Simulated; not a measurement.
**Worked example: the barrier**

An elementary step of C2H7NO, singlet (C₂H₄O (CC=O) + NH₃ → C₂H₄O (C=CO) + NH₃; bonds formed: H1–N7, O5–H6; bonds broken: H1–C2, H6–N7). “Start” is the structure reached by relaxing down from the saddle towards the reactants; PBE0-D4/def2-TZVP structures. The saddle:

H1  (-0.245, -0.264, -0.715)
C2  (0.801, -0.976, 0.272)
C3  (1.019, 0.270, 0.870)
H4  (2.054, 0.662, 0.833)
O5  (0.129, 1.036, 1.313)
H6  (-1.025, 0.876, 0.132)
N7  (-1.187, 0.445, -0.825)
H8  (-0.034, -1.575, 0.634)
H9  (1.664, -1.538, -0.066)
H10  (-1.122, 1.135, -1.562)
H11  (-2.053, -0.072, -0.886)
(Å)

Computed with an electronic-structure code (basis: def2-TZVPP and def2-QZVPP); correlated methods freeze the cores.

Energies in eV:

| quantity | saddle | start |
| --- | --- | --- |
| Hartree–Fock, triple zeta (X = 3) | -5690.58039 | -5692.76782 |
| Hartree–Fock, quadruple zeta (X = 4) | -5690.85327 | -5693.04714 |
| MP2 correlation, X = 3 | -22.61969 | -21.83204 |
| MP2 correlation, X = 4 | -24.18204 | -23.37762 |
| CCSD(T) correlation, X = 3 | -24.24690 | -23.58334 |

Work out the barrier at the basis limit: extrapolate Hartree–Fock as E(X) = E∞ + A exp(−7.88 √X) and the MP2 correlation as E(X) = E∞ + B X^−2.97 (the exponents that Neese and Valeev fitted for def2-TZVPP and QZVPP), then add CCSD(T) − MP2 in triple zeta.

Each step is linear, so take the differences first (saddle − start): Hartree–Fock 2.18743 (X = 3) and 2.19387 (X = 4); MP2 correlation -0.78765 and -0.80442; CCSD(T) correlation -0.66356.
Two points give E∞ = E(4) + w [E(4) − E(3)], with w = 1/(exp(7.88 (2 − √3)) − 1) = 0.1377 for Hartree–Fock and w = 1/((4/3)^2.97 − 1) = 0.7407 for the correlation.
Hartree–Fock: 2.19387 + 0.1377 × 0.00644 = 2.1948 eV.
MP2 correlation: -0.80442 + 0.7407 × (-0.01677) = -0.8168 eV.
CCSD(T) − MP2: -0.66356 − (-0.78765) = 0.1241 eV.
Sum: 2.1948 + (-0.8168) + 0.1241 = 1.5021 eV, or 34.64 kcal/mol. Plain CCSD(T) in triple zeta gives 1.5239 eV, so the larger basis shifts the result by -0.0218 eV.

No T1 diagnostic of these runs exceeds 0.016.

For scale, one of the runs: CCSD(T)/def2-TZVPP, 222 basis functions, launched by `dft run in.yaml --threads 4 --pin off --events-out ev --progress --plain --max-ram 9574MiB`. The run took 70 s on 4 CPU threads of an Arm Neoverse V2 (shared host), with 3.7 GiB of host memory at its peak.
